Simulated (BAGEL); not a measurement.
# SiPH6S+ (SMILES [PH3+][SiH2]S): HF/3-21G (density fitting with qzvpp-jkfit)

Aim: the vertical singlet–triplet gap of SiPH6S+ at HF/3-21G (density fitting with qzvpp-jkfit), from 2 runs. 

The results are computed with BAGEL 1.2.2.

4 further runs of the same task are left out: 1 that didn't finish, 3 set aside as unsound or not needed.

**1. The structure to begin with**

SiPH6S+ has 9 atoms, charge +1, and is taken as a singlet. SMILES: `[PH3+][SiH2]S`. The shape is that of a GFN2-xTB optimisation. This is one conformer, not always the lowest.

Bond lengths: P1–Si2 2.350 Å, Si2–S3 2.121 Å, P1–H4 1.376 Å, P1–H5 1.377 Å, P1–H6 1.376 Å, Si2–H7 1.458 Å, Si2–H8 1.458 Å, S3–H9 1.326 Å. Some angles: P1–Si2–S3 98.4°, P1–Si2–H7 101.2°, P1–Si2–H8 101.2°, S3–Si2–H7 116.8°, S3–Si2–H8 116.8°, Si2–P1–H4 116.6°, Si2–P1–H5 117.7°, Si2–P1–H6 117.9°, Si2–S3–H9 98.1°, H7–Si2–H8 117.0°.

**2. A single-point energy at HF/3-21G (density fitting with qzvpp-jkfit)**

The input, input.json:

```json
{ "bagel" : [

{
  "title" : "molecule",
  "basis" : "3-21g",
  "df_basis" : "qzvpp-jkfit",
  "angstrom" : true,
  "geometry" : [
    { "atom" : "P", "xyz" : [   -0.733930,    0.813520,   -0.883130 ] },
    { "atom" : "Si", "xyz" : [    0.419800,   -0.904130,    0.230720 ] },
    { "atom" : "S", "xyz" : [    0.980510,    0.174330,    1.969470 ] },
    { "atom" : "H", "xyz" : [   -1.269800,    0.501230,   -2.111740 ] },
    { "atom" : "H", "xyz" : [   -0.034440,    1.957110,   -1.196030 ] },
    { "atom" : "H", "xyz" : [   -1.832820,    1.359720,   -0.259600 ] },
    { "atom" : "H", "xyz" : [   -0.634640,   -1.899180,    0.384790 ] },
    { "atom" : "H", "xyz" : [    1.476970,   -1.202260,   -0.727890 ] },
    { "atom" : "H", "xyz" : [    1.628350,   -0.800350,    2.593400 ] }
  ]
},
{ "title" : "hf", "charge" : 1 },
{ "title" : "print", "file" : "orbitals.molden", "orbitals" : true }

]}
```

Run with:

```sh
$ BAGEL_NUM_THREADS=1 BAGEL input.json > input.out
```

Log:

```text
* using 1 threads per process

  ===============================================================
  ===============================================================

  *** Geometry ***

  { "atom" : "P", "xyz" : [     -1.386927,      1.537330,     -1.668874 ] },
  { "atom" : "Si", "xyz" : [      0.793307,     -1.708558,      0.435998 ] },
  { "atom" : "S", "xyz" : [      1.852895,      0.329436,      3.721759 ] },
  { "atom" : "H", "xyz" : [     -2.399574,      0.947187,     -3.990610 ] },
  { "atom" : "H", "xyz" : [     -0.065082,      3.698402,     -2.260169 ] },
  { "atom" : "H", "xyz" : [     -3.463528,      2.569498,     -0.490573 ] },
  { "atom" : "H", "xyz" : [     -1.199296,     -3.588930,      0.727148 ] },
  { "atom" : "H", "xyz" : [      2.791069,     -2.271942,     -1.375513 ] },
  { "atom" : "H", "xyz" : [      3.077136,     -1.512442,      4.900816 ] },

  Number of auxiliary basis functions:      492

  Since a DF basis is specified, we compute 2- and 3-index integrals:
    o Being stored without compression. Storage requirement is 0.010 GB

  Number of basis functions:       51
  Number of electrons      :       51

    * METHOD: MOLECULE                             0.26

  *** RHF ***

  === Nuclear Repulsion ===
   205.4822370446

      * DIIS with orbital gradients will be used.

  === RHF iteration (3-21g) ===
      0      -1025.09034114          0.01076124           0.06
      1      -1025.15202902          0.00306554           0.05
      2      -1025.15612051          0.00081651           0.05
      3      -1025.15651627          0.00013517           0.05
      4      -1025.15653299          0.00004952           0.06
      5      -1025.15653527          0.00001005           0.06
      6      -1025.15653538          0.00000196           0.07
      7      -1025.15653538          0.00000046           0.06
      8      -1025.15653538          0.00000014           0.05
      9      -1025.15653538          0.00000004           0.05
     10      -1025.15653538          0.00000001           0.05
    * SCF iteration converged.

    * Permanent dipole moment:
           (    0.730027,     0.348879,     1.601197) a.u.

    * METHOD: HF                                   0.80

    * METHOD: PRINT                                0.01

  ===============================================================
```

It took 1.4 s on 1 thread of Intel Xeon Platinum 8259CL at 2.50GHz (Skylake/Cascade Lake), shared host.

**3. The triplet at the same level**

The input, hf.json:

```json
{ "bagel" : [

{
  "title" : "molecule",
  "basis" : "3-21g",
  "df_basis" : "qzvpp-jkfit",
  "angstrom" : "true",
  "geometry" : [
    { "atom" : "P", "xyz" : [   -0.733930,    0.813520,   -0.883130 ] },
    { "atom" : "Si", "xyz" : [    0.419800,   -0.904130,    0.230720 ] },
    { "atom" : "S", "xyz" : [    0.980510,    0.174330,    1.969470 ] },
    { "atom" : "H", "xyz" : [   -1.269800,    0.501230,   -2.111740 ] },
    { "atom" : "H", "xyz" : [   -0.034440,    1.957110,   -1.196030 ] },
    { "atom" : "H", "xyz" : [   -1.832820,    1.359720,   -0.259600 ] },
    { "atom" : "H", "xyz" : [   -0.634640,   -1.899180,    0.384790 ] },
    { "atom" : "H", "xyz" : [    1.476970,   -1.202260,   -0.727890 ] },
    { "atom" : "H", "xyz" : [    1.628350,   -0.800350,    2.593400 ] }
  ]
},
{ "title" : "uhf", "charge" : 1, "nopen" : 2 },
{ "title" : "print", "file" : "orbitals.molden", "orbitals" : "true" }

]}
```

Run with:

```sh
$ BAGEL_NUM_THREADS=1 BAGEL hf.json > hf.out
```

Log:

```text
* using 1 threads per process

  ===============================================================
  ===============================================================

  *** Geometry ***

  { "atom" : "P", "xyz" : [     -1.386927,      1.537330,     -1.668874 ] },
  { "atom" : "Si", "xyz" : [      0.793307,     -1.708558,      0.435998 ] },
  { "atom" : "S", "xyz" : [      1.852895,      0.329436,      3.721759 ] },
  { "atom" : "H", "xyz" : [     -2.399574,      0.947187,     -3.990610 ] },
  { "atom" : "H", "xyz" : [     -0.065082,      3.698402,     -2.260169 ] },
  { "atom" : "H", "xyz" : [     -3.463528,      2.569498,     -0.490573 ] },
  { "atom" : "H", "xyz" : [     -1.199296,     -3.588930,      0.727148 ] },
  { "atom" : "H", "xyz" : [      2.791069,     -2.271942,     -1.375513 ] },
  { "atom" : "H", "xyz" : [      3.077136,     -1.512442,      4.900816 ] },

  Number of auxiliary basis functions:      492

  Since a DF basis is specified, we compute 2- and 3-index integrals:
    o Being stored without compression. Storage requirement is 0.010 GB

  Number of basis functions:       51
  Number of electrons      :       51

    * METHOD: MOLECULE                             0.47

  *** Open-shell HF ***

  === Nuclear Repulsion ===
   205.4822370446

      * DIIS with orbital gradients will be used.

  === UHF iteration (3-21g) ===
      0      -1024.88609451          0.01900157           0.12
      1      -1024.95488062          0.00589826           0.11
      2      -1024.96365797          0.00216469           0.10
      3      -1024.96641300          0.00103122           0.11
      4      -1024.96749865          0.00031187           0.13
      5      -1024.96781303          0.00013602           0.09
      6      -1024.96792964          0.00008581           0.10
      7      -1024.96796041          0.00006098           0.09
      8      -1024.96798430          0.00004969           0.09
      9      -1024.96800476          0.00002995           0.09
     10      -1024.96801467          0.00001410           0.09
     11      -1024.96801683          0.00000587           0.09
     12      -1024.96801714          0.00000217           0.10
     13      -1024.96801719          0.00000084           0.11
     14      -1024.96801719          0.00000046           0.12
     15      -1024.96801720          0.00000029           0.10
     16      -1024.96801720          0.00000015           0.09
     17      -1024.96801720          0.00000009           0.09
     18      -1024.96801720          0.00000006           0.09
     19      -1024.96801720          0.00000004           0.09
     20      -1024.96801720          0.00000002           0.09
     21      -1024.96801720          0.00000001           0.09
    * SCF iteration converged.

    * S^2 (UHF) is 2.0114

    * Permanent dipole moment:
           (    0.208748,    -0.598297,     0.020079) a.u.

    * METHOD: UHF                                  2.42

    * METHOD: PRINT                                0.01

  ===============================================================
```

Wall time 3.3 s (1 thread of Intel Xeon Platinum 8259CL at 2.50GHz (Skylake/Cascade Lake), shared host).

**4. What came out**

Level: HF/3-21G (density fitting with qzvpp-jkfit).

| quantity | value |
| --- | --- |
| singlet: total energy | -1025.15654 Eh |
| singlet: HOMO energy | -15.23 eV |
| singlet: LUMO energy | -2.74 eV |
| singlet: HOMO–LUMO gap | 12.49 eV |
| triplet: total energy | -1024.96802 Eh |
| triplet: ⟨S²⟩ | 2.011 |
| vertical energy of the triplet above the singlet | 5.130 eV |

In words: At this shape the triplet lies 5.13 eV (495 kJ/mol) above the singlet.
